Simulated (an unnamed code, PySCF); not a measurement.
Gas-phase reaction (SMILES): FS(F)(F)(F)(F)F [hexafluoro-λ6-sulfane] + 4 [H][H] (H2) -> 6 F (HF) + S (H2S); energy of full hydrogenation.

Geometries: B3LYP-D3(BJ)/def2-TZVP minima from the unnamed code. Correlated levels leave the core frozen unless marked. No spin-orbit coupling. No relativistic terms. CBS(X,Y): correlation extrapolated as X^-3; Hartree-Fock from the larger set. [CCSD(T)-MP2]/basis is that difference in the basis named. Thermal terms are rigid-rotor harmonic-oscillator values from B3LYP-D3(BJ) frequencies (unnamed code or PySCF) at 298.15 K and 1 atm. 1 Eh = 627.5095 kcal/mol.

```json
[
 {"species": "FS(F)(F)(F)(F)F", "E, RI-MP2/CBS(cc-pV(T+d)Z,cc-pV(Q+d)Z)+[CCSD(T)-MP2]/cc-pV(T+d)Z (unnamed code) (Eh)": "-996.43995", "E, PBE-D3(BJ)/def2-TZVPD (unnamed code + dftd3) (Eh)": "-996.77558", "H - E (Eh)": "0.02722", "G - E (Eh)": "-0.00616"},
 {"species": "[H][H] (H2)", "E, RI-MP2/CBS(cc-pV(T+d)Z,cc-pV(Q+d)Z)+[CCSD(T)-MP2]/cc-pV(T+d)Z (unnamed code) (Eh)": "-1.17529", "E, PBE-D3(BJ)/def2-TZVPD (unnamed code + dftd3) (Eh)": "-1.16598", "H - E (Eh)": "0.01336", "G - E (Eh)": "-0.00144"},
 {"species": "F (HF)", "E, RI-MP2/CBS(cc-pV(T+d)Z,cc-pV(Q+d)Z)+[CCSD(T)-MP2]/cc-pV(T+d)Z (unnamed code) (Eh)": "-100.39237", "E, PBE-D3(BJ)/def2-TZVPD (unnamed code + dftd3) (Eh)": "-100.39533", "H - E (Eh)": "0.01259", "G - E (Eh)": "-0.00713"},
 {"species": "S (H2S)", "E, RI-MP2/CBS(cc-pV(T+d)Z,cc-pV(Q+d)Z)+[CCSD(T)-MP2]/cc-pV(T+d)Z (unnamed code) (Eh)": "-398.96967", "E, PBE-D3(BJ)/def2-TZVPD (unnamed code + dftd3) (Eh)": "-399.22909", "H - E (Eh)": "0.01881", "G - E (Eh)": "-0.00454"}
]
```

**Question.** Work out ΔE and ΔH, ΔG, ΔS and the equilibrium constant at 298.15 K at the first level, then ΔH at the second.

**Answer.** 
1. ΔE = [6×(-100.39237) + (-398.96967)] - [(-996.43995) + 4×(-1.17529)] = -0.18278 Eh = -114.7 kcal/mol at RI-MP2/CBS(cc-pV(T+d)Z,cc-pV(Q+d)Z)+[CCSD(T)-MP2]/cc-pV(T+d)Z.
2. The terms H - E add up to 0.01369 Eh, so ΔH = (-0.18278 + (0.01369))×627.5095 = -106.1 kcal/mol.
3. The terms G - E add up to -0.03540 Eh, so ΔG = -136.9 kcal/mol, and ΔS = (0.01369 - (-0.03540))×627509.5/298.15 = 103.3 cal/(mol K).
4. log10 K = -ΔG/(RT ln 10) = 100.4, with RT ln 10 = 1.3642 kcal/mol.
5. At PBE-D3(BJ)/def2-TZVPD the same steps give ΔE = -101.4 and ΔH = -92.8 kcal/mol, a shift of +13.3 from the first level.
6. Tabulated enthalpies of formation (FS(F)(F)(F)(F)F -291.7 kcal/mol, CRC Handbook; [H][H] (H2) 0.0 kcal/mol, zero by definition; F (HF) -65.2 kcal/mol, ATcT 1.112; S (H2S) -4.9 kcal/mol, G2/97 table) give ΔH = -104.4, so the errors are -1.7 and +11.6 kcal/mol; the tables hold anharmonic motion, scalar relativity, which both levels lack, and core correlation, which the frozen-core level lacks. G2/97 and CRC values are older and not checked against later work.
